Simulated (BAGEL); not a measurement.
# HF/3-21G (density fitting with qzvpp-jkfit) run of [AlSiNH7]− (SMILES [AlH3-][NH][SiH3])

What is the vertical singlet–triplet gap of [AlSiNH7]− at HF/3-21G (density fitting with qzvpp-jkfit)? 

Program for the calculation: BAGEL 1.2.2.

1 further run of the same task is left out (it didn't finish). Runs told in other sessions of the task aren't counted.

### 1 Starting point

[AlSiNH7]− has 10 atoms, charge -1, and is taken as a singlet. As SMILES, `[AlH3-][NH][SiH3]`. The shape comes from GFN2-xTB, which is rough for such elements, and wasn't checked as a minimum.

Bond lengths: Al1–N2 1.881 Å, N2–Si3 1.696 Å, Al1–H4 1.609 Å, Al1–H5 1.623 Å, Al1–H6 1.614 Å, N2–H7 1.014 Å, Si3–H8 1.471 Å, Si3–H9 1.486 Å, Si3–H10 1.487 Å. Some angles: Al1–N2–Si3 140.3°, Al1–N2–H7 106.8°, Si3–N2–H7 112.5°, N2–Al1–H4 109.9°, N2–Al1–H5 104.3°, N2–Al1–H6 109.3°, N2–Si3–H8 112.4°, N2–Si3–H9 115.8°, N2–Si3–H10 110.1°, H4–Al1–H5 111.6°.

### 2 The energy at HF/3-21G (density fitting with qzvpp-jkfit)

calc.json reads:

```json
{ "bagel": [

{
  "title": "molecule",
  "basis": "3-21g",
  "df_basis": "qzvpp-jkfit",
  "angstrom": true,
  "geometry": [
    { "atom": "Al", "xyz": [   -1.290600,    0.633170,   -0.950950 ] },
    { "atom": "N", "xyz": [    0.384440,    0.156670,   -0.239740 ] },
    { "atom": "Si", "xyz": [    1.052220,   -0.725850,    1.045060 ] },
    { "atom": "H", "xyz": [   -2.270840,   -0.643230,   -0.948820 ] },
    { "atom": "H", "xyz": [   -0.959990,    1.129480,   -2.459960 ] },
    { "atom": "H", "xyz": [   -1.915640,    1.842370,   -0.082980 ] },
    { "atom": "H", "xyz": [    1.082020,    0.683210,   -0.753470 ] },
    { "atom": "H", "xyz": [    0.400700,   -2.032750,    1.225670 ] },
    { "atom": "H", "xyz": [    1.023410,   -0.057730,    2.372130 ] },
    { "atom": "H", "xyz": [    2.494280,   -0.985320,    0.793080 ] }
  ]
},
{
  "title": "hf",
  "charge": -1
},
{
  "title": "print",
  "file": "orbitals.molden",
  "orbitals": true
}

]}
```

Command:

```console
$ BAGEL_NUM_THREADS=1 BAGEL calc.json > calc.out
```

The log of the run:

```text
* using 1 threads per process

  ===============================================================
  ===============================================================

  *** Geometry ***

  { "atom" : "Al", "xyz" : [     -2.438881,      1.196518,     -1.797035 ] },
  { "atom" : "N", "xyz" : [      0.726486,      0.296063,     -0.453043 ] },
  { "atom" : "Si", "xyz" : [      1.988408,     -1.371658,      1.974877 ] },
  { "atom" : "H", "xyz" : [     -4.291266,     -1.215529,     -1.793010 ] },
  { "atom" : "H", "xyz" : [     -1.814118,      2.134408,     -4.648651 ] },
  { "atom" : "H", "xyz" : [     -3.620035,      3.481575,     -0.156809 ] },
  { "atom" : "H", "xyz" : [      2.044721,      1.291080,     -1.423852 ] },
  { "atom" : "H", "xyz" : [      0.757213,     -3.841341,      2.316181 ] },
  { "atom" : "H", "xyz" : [      1.933965,     -0.109094,      4.482676 ] },
  { "atom" : "H", "xyz" : [      4.713506,     -1.861985,      1.498704 ] },

  Number of auxiliary basis functions:      459

  Since a DF basis is specified, we compute 2- and 3-index integrals:
    o Being stored without compression. Storage requirement is 0.009 GB

  Number of basis functions:       49
  Number of electrons      :       41

    * METHOD: MOLECULE                             0.25

  *** RHF ***

  === Nuclear Repulsion ===
   144.1827692941

      * DIIS with orbital gradients will be used.

  === RHF iteration (3-21g) ===
      0       -586.07563317          0.02774372           0.05
      1       -586.17114821          0.01791190           0.04
      2       -586.22676101          0.00142665           0.04
      3       -586.22749588          0.00015500           0.04
      4       -586.22750736          0.00002911           0.04
      5       -586.22750782          0.00000665           0.04
      6       -586.22750785          0.00000128           0.04
      7       -586.22750785          0.00000027           0.04
      8       -586.22750785          0.00000007           0.04
      9       -586.22750785          0.00000003           0.04
     10       -586.22750785          0.00000001           0.04
    * SCF iteration converged.

    * Permanent dipole moment:
           (   -1.991771,     0.691537,    -1.107593) a.u.

    * METHOD: HF                                   0.63

    * METHOD: PRINT                                0.01

  ===============================================================
```

Run time: 1.1 s. Hardware: 1 thread of Arm Neoverse N1, shared host; peak memory 0.084 GiB.

### 3 The triplet at the same level

hf.json reads:

```json
{ "bagel" : [

{
  "title" : "molecule",
  "basis" : "3-21g",
  "df_basis" : "qzvpp-jkfit",
  "angstrom" : "true",
  "geometry" : [
    { "atom" : "Al", "xyz" : [   -1.290600,    0.633170,   -0.950950 ] },
    { "atom" : "N", "xyz" : [    0.384440,    0.156670,   -0.239740 ] },
    { "atom" : "Si", "xyz" : [    1.052220,   -0.725850,    1.045060 ] },
    { "atom" : "H", "xyz" : [   -2.270840,   -0.643230,   -0.948820 ] },
    { "atom" : "H", "xyz" : [   -0.959990,    1.129480,   -2.459960 ] },
    { "atom" : "H", "xyz" : [   -1.915640,    1.842370,   -0.082980 ] },
    { "atom" : "H", "xyz" : [    1.082020,    0.683210,   -0.753470 ] },
    { "atom" : "H", "xyz" : [    0.400700,   -2.032750,    1.225670 ] },
    { "atom" : "H", "xyz" : [    1.023410,   -0.057730,    2.372130 ] },
    { "atom" : "H", "xyz" : [    2.494280,   -0.985320,    0.793080 ] }
  ]
},
{ "title" : "uhf", "charge" : -1, "nopen" : 2 },
{ "title" : "print", "file" : "orbitals.molden", "orbitals" : "true" }

]}
```

Command:

```console
$ BAGEL_NUM_THREADS=1 BAGEL hf.json > hf.out
```

The log of the run:

```text
* using 1 threads per process

  ===============================================================
  ===============================================================

  *** Geometry ***

  { "atom" : "Al", "xyz" : [     -2.438881,      1.196518,     -1.797035 ] },
  { "atom" : "N", "xyz" : [      0.726486,      0.296063,     -0.453043 ] },
  { "atom" : "Si", "xyz" : [      1.988408,     -1.371658,      1.974877 ] },
  { "atom" : "H", "xyz" : [     -4.291266,     -1.215529,     -1.793010 ] },
  { "atom" : "H", "xyz" : [     -1.814118,      2.134408,     -4.648651 ] },
  { "atom" : "H", "xyz" : [     -3.620035,      3.481575,     -0.156809 ] },
  { "atom" : "H", "xyz" : [      2.044721,      1.291080,     -1.423852 ] },
  { "atom" : "H", "xyz" : [      0.757213,     -3.841341,      2.316181 ] },
  { "atom" : "H", "xyz" : [      1.933965,     -0.109094,      4.482676 ] },
  { "atom" : "H", "xyz" : [      4.713506,     -1.861985,      1.498704 ] },

  Number of auxiliary basis functions:      459

  Since a DF basis is specified, we compute 2- and 3-index integrals:
    o Being stored without compression. Storage requirement is 0.009 GB

  Number of basis functions:       49
  Number of electrons      :       41

    * METHOD: MOLECULE                             0.24

  *** Open-shell HF ***

  === Nuclear Repulsion ===
   144.1827692941

      * DIIS with orbital gradients will be used.

  === UHF iteration (3-21g) ===
      0       -585.79164594          0.05211102           0.09
      1       -585.88876367          0.04492338           0.08
      2       -585.94972255          0.03448316           0.08
      3       -586.01977256          0.00508510           0.08
      4       -586.03443086          0.00269046           0.09
      5       -586.03988865          0.00120029           0.08
      6       -586.04062962          0.00055413           0.08
      7       -586.04109299          0.00019217           0.08
      8       -586.04118960          0.00011427           0.08
      9       -586.04121913          0.00005621           0.08
     10       -586.04122380          0.00002056           0.09
     11       -586.04122489          0.00001053           0.09
     12       -586.04122512          0.00000506           0.09
     13       -586.04122516          0.00000270           0.09
     14       -586.04122517          0.00000102           0.08
     15       -586.04122517          0.00000054           0.08
     16       -586.04122517          0.00000029           0.08
     17       -586.04122517          0.00000014           0.08
     18       -586.04122517          0.00000006           0.08
     19       -586.04122517          0.00000003           0.08
     20       -586.04122517          0.00000002           0.08
     21       -586.04122517          0.00000001           0.08
    * SCF iteration converged.

    * S^2 (UHF) is 2.0087

    * Permanent dipole moment:
           (   -1.446892,     0.290185,    -0.348188) a.u.

    * METHOD: UHF                                  2.02

    * METHOD: PRINT                                0.01

  ===============================================================
```

Wall time 2.4 s (1 thread of Arm Neoverse N1, shared host); peak memory 0.084 GiB.

### 4 Outcome

At HF/3-21G (density fitting with qzvpp-jkfit):

```
                                                      quantity          value
                                         singlet: total energy  -586.22751 Eh
                                          singlet: HOMO energy       -4.51 eV
                                          singlet: LUMO energy        8.58 eV
singlet: HOMO–LUMO gap (to an unbound level, set by the basis)       13.09 eV
                                         triplet: total energy  -586.04123 Eh
                                                 triplet: ⟨S²⟩          2.009
              vertical energy of the triplet above the singlet       5.069 eV
```

In words: At this shape the triplet lies 5.07 eV (489 kJ/mol) above the singlet. For an anion a state so high probably lies above electron detachment.
